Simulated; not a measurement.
# Nudged elastic band run: CH$_{8}$BN

Input:

```yaml
crystal:
  periodic: [false, false, false]
  atoms:
    - { symbol: B, position_ang: [-0.074484, -0.31152, 0.425681] }
    - { symbol: C, position_ang: [0.085508, 0.355481, 1.882394] }
    - { symbol: H, position_ang: [-0.794138, 0.223134, 2.531982] }
    - { symbol: H, position_ang: [0.960308, -0.007802, 2.444618] }
    - { symbol: H, position_ang: [0.222946, 1.438879, 1.777363] }
    - { symbol: H, position_ang: [0.920994, -0.246421, -0.274453] }
    - { symbol: H, position_ang: [-1.083005, 0.017117, -0.17456] }
    - { symbol: "N", position_ang: [-0.277001, -1.939926, 0.661548] }
    - { symbol: H, position_ang: [-0.383929, -2.427559, -0.225153] }
    - { symbol: H, position_ang: [0.524293, -2.340412, 1.147108] }
    - { symbol: H, position_ang: [-1.104693, -2.126371, 1.225672] }
basis:
  gaussian: { orbitals: "6-31G*" }
hamiltonian:
  xc: pbe0
neb:
  order_check: false
  images: 5
  f_tol: 0.03
  max_iterations: 60
  final_atoms:
    - { symbol: B, position_ang: [0.00847013, -1.21353637, -1.19625946] }
    - { symbol: C, position_ang: [-0.10142713, 0.45538121, 3.0533666] }
    - { symbol: H, position_ang: [-0.88463011, 0.04045978, 3.69247447] }
    - { symbol: H, position_ang: [0.86847623, 0.33363632, 3.54182388] }
    - { symbol: H, position_ang: [-0.29323651, 1.51806197, 2.88948153] }
    - { symbol: H, position_ang: [1.12448755, -1.01311366, -1.58672447] }
    - { symbol: H, position_ang: [-0.95422078, -0.75634546, -1.7460207] }
    - { symbol: "N", position_ang: [-0.17606297, -2.00882367, -0.07094206] }
    - { symbol: H, position_ang: [-1.08367169, -2.2266535, 0.31166915] }
    - { symbol: H, position_ang: [0.58448593, -2.430414, 0.44127218] }
    - { symbol: H, position_ang: [-0.09587165, -0.06405262, 2.09205889] }
  initial_path:
    images:
      - { positions_ang: [[-0.074484, -0.31152, 0.425681], [0.085508, 0.355481, 1.882394], [-0.794138, 0.223134, 2.531982], [0.960308, -0.007802, 2.444618], [0.222946, 1.438879, 1.777363], [0.920994, -0.246421, -0.274453], [-1.083005, 0.017117, -0.17456], [-0.277001, -1.939926, 0.661548], [-0.383929, -2.427559, -0.225153], [0.524293, -2.340412, 1.147108], [-1.104693, -2.126371, 1.225672]] }
      - { positions_ang: [[-0.07351759, -0.228506, 0.26998649], [0.0586263, 0.25654235, 1.88937228], [-0.85082855, 0.05876017, 2.4657879], [0.91293985, -0.20322742, 2.39091912], [0.21668732, 1.32895683, 1.91876277], [0.92523314, -0.18252843, -0.40897355], [-1.09651455, -0.03663569, -0.31356507], [-0.25313401, -1.88365593, 0.65942338], [-0.46002253, -2.46941414, -0.1279306], [0.39105396, -2.21629752, 1.31241949], [-0.77372433, -1.78939422, 1.36599779]] }
      - { positions_ang: [[-0.07255119, -0.145492, 0.11429198], [0.03174459, 0.15760371, 1.89635056], [-0.9075191, -0.10561366, 2.39959381], [0.86557169, -0.39865284, 2.33722024], [0.21042864, 1.21903467, 2.06016255], [0.92947228, -0.11863586, -0.5434941], [-1.1100241, -0.09038837, -0.45257014], [-0.22926703, -1.82738586, 0.65729875], [-0.53611605, -2.51126928, -0.0307082], [0.25781492, -2.09218304, 1.47773098], [-0.44275566, -1.45241745, 1.50632358]] }
      - { positions_ang: [[-0.07158478, -0.06247801, -0.04140254], [0.00486289, 0.05866506, 1.90332884], [-0.96420965, -0.2699875, 2.33339971], [0.81820354, -0.59407827, 2.28352136], [0.20416996, 1.1091125, 2.20156232], [0.93371141, -0.05474329, -0.67801466], [-1.12353365, -0.14414106, -0.5915752], [-0.20540004, -1.77111579, 0.65517413], [-0.61220958, -2.55312442, 0.0665142], [0.12457588, -1.96806856, 1.64304248], [-0.11178699, -1.11544067, 1.64664937]] }
      - { positions_ang: [[-0.04489981, -0.44616413, -0.42635484], [-0.03056711, 0.19090378, 2.28667476], [-0.93768314, -0.16650507, 2.78642463], [0.8349611, -0.28484007, 2.70295553], [0.0383678, 1.24542899, 2.43086872], [0.99730346, -0.37420008, -0.98091793], [-1.06709603, -0.34820919, -0.97639037], [-0.19562102, -1.85035175, 0.4131354], [-0.76936361, -2.44430078, 0.14823251], [0.27787923, -2.12218371, 1.24245238], [-0.10648188, -0.76497799, 1.79511921]] }
      - { positions_ang: [[-0.01821484, -0.82985025, -0.81130715], [-0.06599712, 0.32314249, 2.67002068], [-0.91115662, -0.06302265, 3.23944955], [0.85171867, 0.02439813, 3.1223897], [-0.12743435, 1.38174548, 2.66017513], [1.0608955, -0.69365687, -1.2838212], [-1.0106584, -0.55227733, -1.36120554], [-0.18584199, -1.92958771, 0.17109667], [-0.92651765, -2.33547714, 0.22995083], [0.43118258, -2.27629885, 0.84186228], [-0.10117676, -0.4145153, 1.94358905]] }
      - { positions_ang: [[0.00847013, -1.21353637, -1.19625946], [-0.10142713, 0.45538121, 3.0533666], [-0.88463011, 0.04045978, 3.69247447], [0.86847623, 0.33363632, 3.54182388], [-0.29323651, 1.51806197, 2.88948153], [1.12448755, -1.01311366, -1.58672447], [-0.95422078, -0.75634546, -1.7460207], [-0.17606297, -2.00882367, -0.07094206], [-1.08367169, -2.2266535, 0.31166915], [0.58448593, -2.430414, 0.44127218], [-0.09587165, -0.06405262, 2.09205889]] }
```

Run as:

```bash
$ dft run input.yaml --threads 1 --pin off --max-ram 2048MiB --backend cpu --events-out ev --progress --plain --runs-dir out
```

Output, in part (warnings, iteration lines, the closing report on the highest movable image, with atoms numbered from 0):

```
NEB end point (image 0): max|allowed force component| = 1.606e-2 eV/Å (the criterion of neb.relax_end_points is 1.000e-2)
NEB end point (image 6): max|allowed force component| = 2.786e-2 eV/Å (the criterion of neb.relax_end_points is 1.000e-2)
NEB iter   1: max|band force component| = 1.161e1 eV/Å  barrier→ = 7.6029 eV  barrier← = 7.9590 eV  Δτ_max = 0.1927 Å  (156 SCF iters)
NEB iter   2: max|band force component| = 3.207e0 eV/Å  barrier→ = 5.6553 eV  barrier← = 6.0113 eV  Δτ_max = 0.2000 Å  (132 SCF iters)
NEB iter   3: max|band force component| = 3.081e0 eV/Å  barrier→ = 4.6209 eV  barrier← = 4.9769 eV  Δτ_max = 0.2000 Å  (126 SCF iters)
NEB iter   4: max|band force component| = 3.669e0 eV/Å  barrier→ = 3.0767 eV  barrier← = 3.4327 eV  Δτ_max = 0.1046 Å  (122 SCF iters)
NEB iter   5: max|band force component| = 2.977e0 eV/Å  barrier→ = 2.1495 eV  barrier← = 2.5055 eV  Δτ_max = 0.1021 Å  (116 SCF iters)
NEB iter   6: max|band force component| = 2.027e0 eV/Å  barrier→ = 2.1876 eV  barrier← = 2.5436 eV  Δτ_max = 0.1981 Å  (121 SCF iters)
NEB iter   7: max|band force component| = 1.801e0 eV/Å  barrier→ = 2.5218 eV  barrier← = 2.8778 eV  Δτ_max = 0.2000 Å  (116 SCF iters)
NEB iter   8: max|band force component| = 1.882e0 eV/Å  barrier→ = 2.6072 eV  barrier← = 2.9633 eV  Δτ_max = 0.1005 Å  (117 SCF iters)
NEB iter   9: max|band force component| = 6.827e-1 eV/Å  barrier→ = 2.3145 eV  barrier← = 2.6705 eV  Δτ_max = 0.2000 Å  (111 SCF iters)
NEB iter  10: max|band force component| = 1.123e0 eV/Å  barrier→ = 1.9507 eV  barrier← = 2.3067 eV  Δτ_max = 0.1006 Å  (115 SCF iters)
NEB iter  11: max|band force component| = 6.470e-1 eV/Å  barrier→ = 1.8246 eV  barrier← = 2.1806 eV  Δτ_max = 0.0998 Å  (113 SCF iters)
NEB iter  12: max|band force component| = 7.351e-1 eV/Å  barrier→ = 1.6703 eV  barrier← = 2.0263 eV  Δτ_max = 0.0500 Å  (115 SCF iters)
NEB iter  13: max|band force component| = 1.149e0 eV/Å  barrier→ = 1.6666 eV  barrier← = 2.0227 eV  CI = image 2  Δτ_max = 0.1025 Å  (111 SCF iters)
NEB iter  14: max|band force component| = 7.152e-1 eV/Å  barrier→ = 1.9113 eV  barrier← = 2.2673 eV  CI = image 2  Δτ_max = 0.1170 Å  (113 SCF iters)
NEB iter  15: max|band force component| = 3.956e-1 eV/Å  barrier→ = 1.9461 eV  barrier← = 2.3022 eV  CI = image 2  Δτ_max = 0.0420 Å  (114 SCF iters)
NEB iter  16: max|band force component| = 2.294e-1 eV/Å  barrier→ = 1.9434 eV  barrier← = 2.2994 eV  CI = image 2  Δτ_max = 0.0656 Å  (109 SCF iters)
NEB iter  17: max|band force component| = 1.921e-1 eV/Å  barrier→ = 1.9345 eV  barrier← = 2.2905 eV  CI = image 2  Δτ_max = 0.0973 Å  (110 SCF iters)
NEB iter  18: max|band force component| = 9.509e-2 eV/Å  barrier→ = 1.9232 eV  barrier← = 2.2793 eV  CI = image 2  Δτ_max = 0.0487 Å  (108 SCF iters)
NEB iter  19: max|band force component| = 1.110e-1 eV/Å  barrier→ = 1.9168 eV  barrier← = 2.2728 eV  CI = image 2  Δτ_max = 0.0486 Å  (109 SCF iters)
NEB iter  20: max|band force component| = 1.704e-1 eV/Å  barrier→ = 1.9097 eV  barrier← = 2.2657 eV  CI = image 2  Δτ_max = 0.0243 Å  (112 SCF iters)
NEB iter  21: max|band force component| = 1.207e-1 eV/Å  barrier→ = 1.9060 eV  barrier← = 2.2620 eV  CI = image 2  Δτ_max = 0.0243 Å  (110 SCF iters)
NEB iter  22: max|band force component| = 1.184e-1 eV/Å  barrier→ = 1.9023 eV  barrier← = 2.2583 eV  CI = image 2  Δτ_max = 0.0486 Å  (106 SCF iters)
NEB iter  23: max|band force component| = 1.127e-1 eV/Å  barrier→ = 1.8950 eV  barrier← = 2.2510 eV  CI = image 2  Δτ_max = 0.0972 Å  (110 SCF iters)
NEB iter  24: max|band force component| = 1.077e-1 eV/Å  barrier→ = 1.8816 eV  barrier← = 2.2377 eV  CI = image 2  Δτ_max = 0.1936 Å  (106 SCF iters)
NEB iter  25: max|band force component| = 1.605e-1 eV/Å  barrier→ = 1.8652 eV  barrier← = 2.2212 eV  CI = image 2  Δτ_max = 0.1210 Å  (110 SCF iters)
NEB iter  26: max|band force component| = 7.278e-2 eV/Å  barrier→ = 1.8611 eV  barrier← = 2.2171 eV  CI = image 2  Δτ_max = 0.1940 Å  (109 SCF iters)
NEB iter  27: max|band force component| = 2.021e-1 eV/Å  barrier→ = 1.8718 eV  barrier← = 2.2278 eV  CI = image 2  Δτ_max = 0.0972 Å  (107 SCF iters)
NEB iter  28: max|band force component| = 6.903e-1 eV/Å  barrier→ = 1.8608 eV  barrier← = 2.2169 eV  CI = image 2  Δτ_max = 0.0488 Å  (110 SCF iters)
NEB iter  29: max|band force component| = 1.497e-1 eV/Å  barrier→ = 1.8589 eV  barrier← = 2.2149 eV  CI = image 2  Δτ_max = 0.0488 Å  (112 SCF iters)
NEB iter  30: max|band force component| = 3.566e-2 eV/Å  barrier→ = 1.8583 eV  barrier← = 2.2143 eV  CI = image 2  Δτ_max = 0.0139 Å  (109 SCF iters)
NEB iter  31: max|band force component| = 2.595e-2 eV/Å  barrier→ = 1.8579 eV  barrier← = 2.2140 eV  CI = image 2  Δτ_max = 0.0000 Å  (216 SCF iters)
Total energy: -3327.98001711 eV, -122.3010098431 hartree
Atom 0 at    -0.079871    -0.485603     0.274140 Å, force    -0.002153    -0.000365    -0.000589 eV/Å
Atom 1 at    -0.032253     0.171739     1.985148 Å, force     0.000671    -0.004001     0.006635 eV/Å
Atom 2 at    -0.942512     0.176229     2.596214 Å, force     0.002957     0.000681     0.000251 eV/Å
Atom 3 at     0.843661     0.014134     2.626440 Å, force    -0.000654     0.002022    -0.006163 eV/Å
Atom 4 at     0.069240     1.173933     1.558831 Å, force    -0.005717    -0.000758    -0.001587 eV/Å
Atom 5 at     0.975717    -0.161660    -0.203337 Å, force     0.000397    -0.000793     0.005642 eV/Å
Atom 6 at    -1.086968    -0.019781    -0.189654 Å, force     0.000942     0.002857    -0.004514 eV/Å
Atom 7 at    -0.188364    -2.030337     0.563814 Å, force     0.025812     0.008623     0.009804 eV/Å
Atom 8 at    -1.053059    -2.490597     0.315281 Å, force    -0.008780     0.006362     0.006311 eV/Å
Atom 9 at     0.619260    -2.596747     0.343503 Å, force    -0.004790    -0.005840    -0.005402 eV/Å
Atom 10 at    -0.128051    -1.116709     1.551821 Å, force    -0.008686    -0.008787    -0.010387 eV/Å
Dipole moment:    -0.019981    -0.350402     0.175431 e Å
```

The run converged. Neighbouring images differ by up to 2.0 eV, so the band resolves the path poorly. A vibrational analysis at the climbing image gives one clearly imaginary mode, 1460i cm⁻¹: a first-order saddle point. The orbitals stay closed-shell, which can raise the energy where a bond breaks towards radicals; this wasn't checked here.

Final band (atoms are numbered from 1 in the order of the input):

| image | path coordinate (Å) | energy (kJ/mol) | B1–C2 (Å) | N8–H11 (Å) | C2–H11 (Å) |
| --- | --- | --- | --- | --- | --- |
| 0 | 0.00 | 0.0 | 1.61 | 1.02 | 2.83 |
| 1 | 1.18 | 8.9 | 1.61 | 1.02 | 2.48 |
| 2 | 2.37 | 179.3 | 1.83 | 1.35 | 1.36 |
| 3 | 3.64 | -13.1 | 2.82 | 2.31 | 1.09 |
| 4 | 4.90 | -32.9 | 3.61 | 3.01 | 1.09 |
| 5 | 6.17 | -33.9 | 4.13 | 3.03 | 1.09 |
| 6 | 7.44 | -34.4 | 4.57 | 2.91 | 1.09 |

Run time: 5 min on 1 thread of Arm Neoverse V1, on a shared host, peak memory 0.12 GiB.
